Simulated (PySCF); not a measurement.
Spectrum to structure. Method: TDDFT CAM-B3LYP/def2-SVPD, vertical, gas phase, core orbitals frozen in the response (PySCF). Geometries: PBE0-D3(BJ)/def2-SVP, one conformer each.

```csv
state,ν̃ (cm⁻¹),f,"main configurations (H = HOMO, L = LUMO)"
S1,61690,0.0001,"H-3→L+4 (23%), H-2→L+5 (20%)"
S2,64430,0.0074,"H-2→L+5 (24%), H-3→L+4 (21%), H-1→L+4 (9%)"
S3,64600,0.0013,"H-3→L+5 (24%), H-2→L+4 (18%), H-1→L+5 (11%)"
S4,66630,0.0055,H→L (80%)
S5,67860,0.0015,H-1→L (77%)
S6,69420,0.0032,"H→L+1 (71%), H→L+2 (12%)"
S7,70950,0.0027,"H-1→L+1 (64%), H-1→L+2 (14%)"
S8,71830,0.010,"H→L+2 (33%), H-2→L (23%)"
S9,72390,0.016,"H→L+3 (37%), H-2→L (19%), H-3→L (12%)"
S10,72690,0.0096,"H-1→L+2 (24%), H-3→L (19%), H→L+3 (11%)"
```

**Question.** Which candidate is it?
A. `N#CCC1CC1`
B. `Cc1ccc[nH]1`
C. `[H]/N=C/C=C\C=C`

**Answer.** A. Its S1, at 7.65 eV, is the highest among the candidates; the nearest of the others has S1 at 5.55 eV. S1 is HOMO-3→LUMO+4 (23%), HOMO-2→LUMO+5 (20%). Löwdin shares by element: HOMO carbon 75% or more (atoms not listed hold the other 25%); LUMO carbon 43% or more, hydrogen 11% or more (atoms not listed hold the other 46%). At the same level the other candidates give, for their lowest levels:
- `Cc1ccc[nH]1`: 5.55 eV (f 0.003); 6.27 eV (f 0.218); 6.36 eV (f 0.007); 6.63 eV (f 0.002); 6.70 eV (f 0.000); HOMO -7.08, LUMO 1.30 eV
- `[H]/N=C/C=C\C=C`: 4.65 eV (f 0.001); 5.09 eV (f 0.832); 6.44 eV (f 0.060); 6.81 eV (f 0.014); 6.84 eV (f 0.000); T1 2.70 eV; HOMO -8.09, LUMO -0.76 eV

Conformer computed: `[N:1]#[C:2][CH2:3][CH:4]1[CH2:5][CH2:6]1`: C2–C3–C4–C5 154°.
Triplets come from the Tamm–Dancoff approximation.

Timing: 3 timed runs behind this (TDDFT CAM-B3LYP/def2-SVPD; inputs of 13 atoms) needed 48 s to 1.7 min of wall time each, on one thread of Intel Xeon 6975P-C (where recorded). Some hosts were shared with other jobs.
